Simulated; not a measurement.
Born–Oppenheimer molecular dynamics of BH₈NSi (11 atoms, charge 0, multiplicity 1). It starts at the highest image of a converged band. Of that band: Neighbouring images differ by up to 1.2 eV, so the band resolves the path poorly. A vibrational analysis at the climbing image gives one clearly imaginary mode, 637i cm⁻¹: a first-order saddle point.

All numbers below come from RKS PBE-D4/6-31G* in the program.

```yaml
ensemble: NVE (velocity Verlet)
time_step: 0.5 fs
steps_asked: 200
starting_velocities_drawn_for: 100 K
seed: 9893
```

First frame:

```xyz
11
Properties=species:S:1:pos:R:3
B 0.186 0.310 0.082
H -0.218 -0.582 0.951
N 1.583 -0.024 -0.308
H 1.651 -0.894 -0.843
H 2.025 0.704 -0.872
H -0.848 0.258 -0.565
Si 0.036 2.277 0.746
H 0.907 2.666 1.907
H 0.517 3.056 -0.447
H -1.374 2.685 1.059
H -0.040 0.332 1.360
```

(1) How far do the bonds stretch over the last three quarters of this one trajectory? (Pairs bonded in most of those frames.)

Answers

(1) 
| bond | mean (Å) | spread (Å) | shortest | longest |
| --- | --- | --- | --- | --- |
| B1–N3 | 1.419 | 0.034 | 1.36 | 1.46 |
| B1–H6 | 1.217 | 0.020 | 1.18 | 1.25 |
| B1–Si7 | 2.048 | 0.013 | 2.02 | 2.07 |
| H2–H11 | 0.763 | 0.028 | 0.74 | 0.85 |
| N3–H4 | 1.024 | 0.008 | 1.01 | 1.04 |
| N3–H5 | 1.023 | 0.012 | 1.00 | 1.04 |
| Si7–H8 | 1.509 | 0.005 | 1.50 | 1.52 |
| Si7–H9 | 1.508 | 0.003 | 1.50 | 1.51 |
| Si7–H10 | 1.506 | 0.008 | 1.49 | 1.52 |

Mean temperature of the second half: 839 K. The conserved energy stayed within 0.041 meV per atom of its start (net change -0.00064 meV per atom), so the integration is sound. The kinetic energy rose, since the run started high on the potential surface and went downhill. It ends in pieces (BH6NSi + H2), so much of that is their flight and rotation, not heat. A run of 0.1 ps of so small a system gives no equilibrium averages. The orbitals stay closed-shell, which can raise the energy where a bond breaks towards radicals; this wasn't checked here.

Run time: 6.9 min on 1 thread of Arm Neoverse V1, on a shared host, peak memory 0.12 GiB.
